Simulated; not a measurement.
Basis-set extrapolation for `C/C(F)=C\F` (PBE0-D4/def2-TZVP geometry, frozen core). Multiplicity 1, RHF reference.

```tsv
	def2-TZVPP	def2-QZVPP
HF	-314.906795	-314.920701
MP2 correlation	-0.983021	-1.063123
CCSD(T) correlation	-1.045870	-1.121153
```

Energies in hartree. Use E(X) = E(∞) + A·exp(−7.88·√X) for Hartree–Fock and E(X) = E(∞) + B·X^(−2.97) for correlation, with X = 3 and 4.

What is the CCSD(T) energy at the basis-set limit?

HF limit: -314.920701 + (-0.013906) × 0.13774 = -314.92262. Correlation limit: -1.121153 + (-0.075283) × 0.74074 = -1.17692. Total: -316.09954 hartree, 385.6 kJ/mol below CCSD(T)/def2-TZVPP.

Wall-clock time of a run on this molecule: CCSD(T)/def2-QZVPP single point, 18 s. It ran on one NVIDIA H100 GPU, with 2 threads of AMD EPYC 7R13. Shared host and GPU; development build.
